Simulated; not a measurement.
Chalcopyrite AgInSe2, treated with PBE0 (PAW).

Excerpt of the program's output:

```
WARN output.stress: scf.exx.energy_threshold = 1e-6 eV is looser than the 8e-8 eV advised for a stress under a hybrid functional (1e-8 eV for each atom of the …
Crystal: 8 atoms, lattice volume = 218.286 Å³
Basis set: ecut = 460 eV, 4909 PW (Γ), exchange–correlation on 108×108×108 points (8 copies of the dense FFT grid, shifted against one another)
Bands: 77, of which v1, the nominal top of the filled ones, is band 64 counted from 1 (63 counted from 0)
Symmetry: 8 space group operations
Space group: I-42d (ITA 122), of the structure as read, at distance tolerance 6.0e-5 Å
k-points: 30 of 216 (time reversal used)
Initial density: superposition of atomic densities (chi_scale 0.1, normalization cell, long waves kept (reshape's long-wave potential 0.00 eV rms))
Functional: x = pbe(κ = 0.804, μ = 0.2195149727645171), c = pbe(β = 0.06672455060314922), warm-up for x = 0.75 pbe(κ = 0.804, μ = 0.2195149727645171) + 0.25 exact, c = pbe(β = 0.06672455060314922)
SCF iter   1: F=—  HF=-48257.399424 eV  |F-HF|=—  |Δ(HF+E_count)|=         —  Δρ=3.71e-2  dr2=2.74e0
SCF iter   2: F=—  HF=-48256.897368 eV  |F-HF|=—  |Δ(HF+E_count)|=   5.02e-1  Δρ=1.95e-2  dr2=7.71e-1
  ...
SCF 1 converged in 10 iterations: F = -48256.693041 eV  dr2 = 4.41e-10
Crystal: 8 atoms, lattice volume = 218.286 Å³
Initial density: handed on by an earlier stage of this run
Functional: x = 0.75 pbe(κ = 0.804, μ = 0.2195149727645171) + 0.25 exact, c = pbe(β = 0.06672455060314922)
SCF 2 converged in 8 iterations: F = -48274.717853 eV  dr2 = 6.57e-10
Crystal: 8 atoms, lattice volume = 218.286 Å³
Crystal: 8 atoms, lattice volume = 218.286 Å³
SCF iter   8: F=—  HF=-48274.776490 eV  |F-HF|=—  |Δ(HF+E_count)|=   3.96e-8  Δρ=7.50e-7  dr2=1.33e-9
SCF iter   9: F=-48274.776490 eV  HF=-48274.776490 eV  |F-HF|=2.62e-10  |Δ(HF+E_count)|=   1.32e-9  Δρ=4.28e-7  dr2=3.57e-10
SCF 4 converged in 9 iterations: F = -48274.776490 eV  dr2 = 3.57e-10
Free energy (F): -48274.776490 eV
Internal energy: -48274.776490 eV  (E = F + TS)
E sigma→0 (E₀):  -48274.776490 eV
Fermi energy:    7.433713 eV
--- Forces (eV/Å), atoms counted from 1 ---
  atom   1  In    -0.00000000    -0.00000000     0.00000000
  atom   2  In    -0.00000000     0.00000000     0.00000000
  atom   3  Ag    -0.00000000     0.00000000     0.00000000
  atom   4  Ag    -0.00000000    -0.00000000    -0.00000000
  atom   5  Se    -0.00000000    -0.40936381     0.00000000
  atom   6  Se    -0.40936381     0.00000000     0.00000000
  atom   7  Se     0.00000000     0.40936381    -0.00000000
  atom   8  Se     0.40936381    -0.00000000     0.00000000
--- Stress (GPa, compression-positive) ---
        1.440761      -0.000000       0.000000
       -0.000000       1.440761      -0.000000
        0.000000       0.000000       1.378733
  P = ⅓ Tr σ = 1.4201 GPa (14.201 kbar)
```

Write an input file that could have produced this run (the log leaves some choices open).

This is not unique; one that fits is 
Input:
```yaml
crystal:
  lattice:
    - [-3.0308462749, 3.0308462749, 5.9407145321]
    - [3.0308462749, -3.0308462749, 5.9407145321]
    - [3.0308462749, 3.0308462749, -5.9407145321]
  atoms:
    - { symbol: In, position: [0.25, 0.75, 0.5] }
    - { symbol: In, position: [0.5, 0.5, 0.0] }
    - { symbol: Ag, position: [0.0, 0.0, 0.0] }
    - { symbol: Ag, position: [0.75, 0.25, 0.5] }
    - { symbol: Se, position: [0.6252911735, 0.625, 0.5002911735] }
    - { symbol: Se, position: [0.375, 0.8752911735, 1.0002911735] }
    - { symbol: Se, position: [0.1247088265, 0.125, 0.4997088265] }
    - { symbol: Se, position: [0.875, 0.3747088265, -0.0002911735] }
basis:
  ecutwfc: 460
  ecutrho_ratio: 4
  xc_grid: 2
kpoints:
  mp_grid: { grid: [6, 6, 6] }
  band_path: { path: [[0, 0, 0], [0, 0.1, 0]], npoints: 1 }
hamiltonian:
  xc: pbe0
  dispersion: none
  pseudopotentials: { paw: { folder: ./paw }, kind: paw }
scf:
  occupations: { method: fermi_dirac, width: 0.01 }
  convergence: { dr2_threshold: 0.0000000008 }
output:
  forces: true
  stress: true
  eigenvalues: true
  write_bands: true
```

The PAW data were made under PBE.

Note: cell and atoms aren't relaxed at this level (largest force component 0.41 eV/Å, pressure 1.4 GPa).

Computing time: about 50 core-minutes (a rough figure).
